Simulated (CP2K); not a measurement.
**BH2O (SMILES B[O]): AM1**

What is the vertical doublet–quartet gap of BH2O at AM1? 

The calculation is run with CP2K 2026.2.

3 further runs of the same task are left out: 1 that didn't finish, 2 set aside as unsound or not needed.

**1. The system as given**

BH2O: 4 atoms, total charge 0, spin state doublet. As SMILES, `B[O]`. The coordinates come from a PBE0-D4/def2-TZVP relaxation.

Bond lengths: B1–O2 1.281 Å, B1–H3 1.211 Å, B1–H4 1.211 Å. Angles: O2–B1–H3 119.9°, O2–B1–H4 119.9°, H3–B1–H4 120.2°.

**2. The energy at AM1**

Input file gas.inp:

```
&GLOBAL
  PROJECT gas
  RUN_TYPE ENERGY
  PRINT_LEVEL MEDIUM
&END GLOBAL

&FORCE_EVAL
  METHOD QS
  &DFT
    CHARGE 0
    MULTIPLICITY 2
    UKS T
    ! Quickstep
    &QS
      METHOD AM1
      EPS_DEFAULT 1.0E-10
      &SE
        &COULOMB
          CUTOFF [angstrom] 50
          RC_RANGE [angstrom] 0
        &END COULOMB
        &EXCHANGE
          CUTOFF [angstrom] 50
          RC_RANGE [angstrom] 0
        &END EXCHANGE
      &END SE
    &END QS
    ! no periodic images
    &POISSON
      PERIODIC NONE
      POISSON_SOLVER ANALYTIC
    &END POISSON
    ! self-consistent field
    &SCF
      SCF_GUESS ATOMIC
      EPS_SCF 1.0E-07
      MAX_SCF 80
      ADDED_MOS 8
      &DIAGONALIZATION
        ALGORITHM STANDARD
      &END DIAGONALIZATION
      &MIXING
        METHOD DIRECT_P_MIXING
        ALPHA 0.4
      &END MIXING
    &END SCF
    ! extra output
    &PRINT
      &MOMENTS
        PERIODIC F
        REFERENCE COM
        MAX_MOMENT 1
      &END MOMENTS
      &MO ON
        ENERGIES T
        OCCUPATION_NUMBERS T
        NDIGITS 6
        &EACH
          QS_SCF 0
        &END EACH
        ADD_LAST NUMERIC
      &END MO
      &HIRSHFELD OFF
      &END HIRSHFELD
    &END PRINT
  &END DFT
  ! structure
  &SUBSYS
    ! box in angstrom
    &CELL
      ABC [angstrom] 14.1 13.5 13.5
      PERIODIC NONE
    &END CELL
    &COORD
      B     -0.001100    -0.010300    -0.015100
      O      1.025300    -0.340800     0.676900
      H     -1.052600    -0.587700     0.151600
      H      0.083900     0.878500    -0.833600
    &END COORD
    &TOPOLOGY
      &CENTER_COORDINATES
      &END CENTER_COORDINATES
    &END TOPOLOGY
  &END SUBSYS
&END FORCE_EVAL
```

Launch:

```sh
OMP_NUM_THREADS=1 cp2k.psmp gas.inp > gas.out
```

The log of the run:

```text
CP2K| version string:                                       CP2K version 2026.2
[...]
 GLOBAL| Method name                                                        CP2K
[...]
 GLOBAL| Run type                                                         ENERGY
[...]
 *** WARNING in qs_environment.F:2191 :: More ADDED_MOs requested for beta ***
 *** spin than available.                                                  ***
 *** WARNING in qs_environment.F:2210 :: More added MOs requested than     ***
 *** available. The full set of unoccupied MOs will be used. Use           ***
 *** 'ADDED_MOS -1' to always use all available MOs and to get rid of this ***
[...]
                             - Atoms:                                          4
[...]
                             - Spherical basis functions:                     10
[...]
 Number of electrons:                                                          6
[...]
     1 P_Mix/Diag. 0.40E+00    0.0     0.30961245       -12.5760288551 -1.26E+01
[...]
    26 DIIS/Diag.  0.58E-07    0.0     0.00000006       -15.3242194245 -8.88E-14
  *** SCF run converged in    26 steps ***
  Core-core repulsion energy [eV]:                            294.10924838428775
  Core Hamiltonian energy [eV]:                              -663.11181317395756
  Two-electron integral energy [eV]:                          -95.98130454718766
  Electronic energy [eV]:                                    -711.10246544755137
  Total energy [eV]:                                         -416.99321706326367
  Atomic reference energy [eV]:                               415.59558271896765
  Heat of formation [kcal/mol]:                               -32.23021620173641
[...]
 SE_DIPOLE| Moment [Debye]          1.25901022      -0.40540223       0.84882840
 SE_DIPOLE| Derivative [a.u.]       0.00000000       0.00000000       0.00000000
 ENERGY| Total FORCE_EVAL ( QS ) energy [hartree]            -15.324219424540349
[...]
```

Run time: 0.3 s. Hardware: 1 thread of Arm Neoverse V1, shared host.

**3. The quartet**

Input file qs.inp:

```
&GLOBAL
 PROJECT qs
 RUN_TYPE ENERGY
 PRINT_LEVEL MEDIUM
&END GLOBAL

&FORCE_EVAL
 METHOD QUICKSTEP
 &DFT
  CHARGE 0
  MULTIPLICITY 4
  UKS T
  &QS
   METHOD AM1
   EPS_DEFAULT 1.0E-10
   &SE
    &COULOMB
     CUTOFF [angstrom] 50
     RC_RANGE [angstrom] 0
    &END COULOMB
    &EXCHANGE
     CUTOFF [angstrom] 50
     RC_RANGE [angstrom] 0
    &END EXCHANGE
   &END SE
  &END QS
  &POISSON
   PERIODIC NONE
   POISSON_SOLVER ANALYTIC
  &END POISSON
  &SCF
   SCF_GUESS ATOMIC
   EPS_SCF 1.0E-07
   MAX_SCF 80
   ADDED_MOS 8
   &DIAGONALIZATION
    ALGORITHM STANDARD
   &END DIAGONALIZATION
   &MIXING
    METHOD DIRECT_P_MIXING
    ALPHA 0.4
   &END MIXING
  &END SCF
  # extra output
  &PRINT
   &MOMENTS
    PERIODIC F
    REFERENCE COM
    MAX_MOMENT 1
   &END MOMENTS
   &MO ON
    ENERGIES T
    OCCUPATION_NUMBERS T
    NDIGITS 6
    &EACH
     QS_SCF 0
    &END EACH
    ADD_LAST NUMERIC
   &END MO
   &HIRSHFELD OFF
   &END HIRSHFELD
  &END PRINT
 &END DFT
 &SUBSYS
  # box in angstrom
  &CELL
   ABC [angstrom] 14.1 13.5 13.5
   PERIODIC NONE
  &END CELL
  &COORD
   B     -0.001100    -0.010300    -0.015100
   O      1.025300    -0.340800     0.676900
   H     -1.052600    -0.587700     0.151600
   H      0.083900     0.878500    -0.833600
  &END COORD
  &TOPOLOGY
   &CENTER_COORDINATES
   &END CENTER_COORDINATES
  &END TOPOLOGY
 &END SUBSYS
&END FORCE_EVAL
```

Launch:

```sh
OMP_NUM_THREADS=1 cp2k.psmp -i qs.inp > qs.out 2>&1
```

The log of the run:

```text
CP2K| version string:                                       CP2K version 2026.2
[...]
 GLOBAL| Method name                                                        CP2K
[...]
 GLOBAL| Run type                                                         ENERGY
[...]
 *** WARNING in qs_environment.F:2191 :: More ADDED_MOs requested for beta ***
 *** spin than available.                                                  ***
 *** WARNING in qs_environment.F:2210 :: More added MOs requested than     ***
 *** available. The full set of unoccupied MOs will be used. Use           ***
 *** 'ADDED_MOS -1' to always use all available MOs and to get rid of this ***
[...]
                             - Atoms:                                          4
[...]
                             - Spherical basis functions:                     10
[...]
 Number of electrons:                                                          7
[...]
     1 P_Mix/Diag. 0.40E+00    0.0     0.62295207       -12.5760288551 -1.26E+01
[...]
    30 DIIS/Diag.  0.70E-07    0.0     0.00000009       -15.0580698844 -6.39E-14
  *** SCF run converged in    30 steps ***
  Core-core repulsion energy [eV]:                            294.10924838428775
  Core Hamiltonian energy [eV]:                              -655.60257486972819
  Two-electron integral energy [eV]:                          -96.51518655680597
  Electronic energy [eV]:                                    -703.86016814813127
  Total energy [eV]:                                         -409.75091976384340
  Atomic reference energy [eV]:                               415.59558271896765
  Heat of formation [kcal/mol]:                               134.78114031665555
[...]
 SE_DIPOLE| Moment [Debye]          0.60403940      -0.19410957       0.40687427
 SE_DIPOLE| Derivative [a.u.]       0.00000000       0.00000000       0.00000000
 ENERGY| Total FORCE_EVAL ( QS ) energy [hartree]            -15.058069884421489
[...]
```

Wall time 0.3 s (1 thread of Arm Neoverse V1, shared host).

**4. Results**

Level: AM1.

| quantity | value |
| --- | --- |
| doublet: total energy | -15.32422 Eh |
| doublet: dipole moment | 1.57 D |
| doublet: HOMO energy (highest over α and β) | -11.11 eV |
| doublet: LUMO energy (lowest over α and β) | -1.38 eV |
| doublet: heat of formation | -32.2 kcal/mol |
| quartet: total energy | -15.05807 Eh |
| quartet: dipole moment | 0.75 D |
| quartet: HOMO energy (highest over α and β) | -7.04 eV |
| quartet: LUMO energy (lowest over α and β) | -5.15 eV |
| quartet: heat of formation | 134.8 kcal/mol |
| vertical energy of the quartet above the doublet | 7.242 eV |

**Reading.** At this shape the quartet lies 7.24 eV (167 kcal/mol) above the doublet.
